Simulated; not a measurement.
**Match the barriers**

Saddle point of C₂H₅Cl₂ (charge -1), singlet ([C₂H₅Cl ([CH3][CH2][Cl]) + Cl]⁻ → [HCl₂ ([Cl][H][Cl]) + C₂H₄ ([CH2][CH2])]⁻; bonds formed: Cl1–H4, H4–Cl5; bonds broken: Cl1–C2, C3–H4), PBE0-D4/def2-TZVPD structure:

```
9
angstrom
Cl -1.4449 -0.2893 -2.0705
C -0.4223 -0.9401 -0.0000
C 0.3975 -0.0419 0.6555
H 0.5308 1.2301 -0.0343
Cl 0.9017 2.6385 -0.4466
H -0.0053 -1.7378 -0.5972
H -1.4440 -1.0915 0.3165
H 1.4706 -0.2107 0.6263
H 0.0159 0.4428 1.5501
```

Basis: def2-TZVPPD, with def2-QZVPPD for the basis limit; cores frozen in the correlated methods. B3LYP uses VWN-RPA correlation. Extrapolation: Hartree–Fock as exp(−7.88 √X), correlation as X^−2.97. Four methods, as single points on the PBE0-D4 structures, gave these electronic barriers from the start structure: 117.7, 139.8, 177.3, 227.4 kJ/mol.

(1) The methods were, in alphabetical order, B3LYP-D4, BHLYP-D4, HF, PBE-D4. Which gave which? (Judge from chemistry; the calculation decides.)

No T1 diagnostic of these runs exceeds 0.016.

Answers

(1) By the calculation: PBE-D4 117.7; B3LYP-D4 139.8; BHLYP-D4 177.3; HF 227.4 kJ/mol. For comparison, CCSD(T) at an estimated basis limit (MP2 extrapolated from triple and quadruple zeta, plus CCSD(T) − MP2 in triple zeta) gives 174.7 kJ/mol.

Labels in which every atom is bracketed show which atoms are joined, not bond orders.

For scale, one of the runs: CCSD(T)/def2-TZVPPD, 261 basis functions (an equivalent command: `dft run in.yaml --threads 4`). The run took 120 s on 4 CPU threads (shared host), with 6 GiB of host memory at its peak.
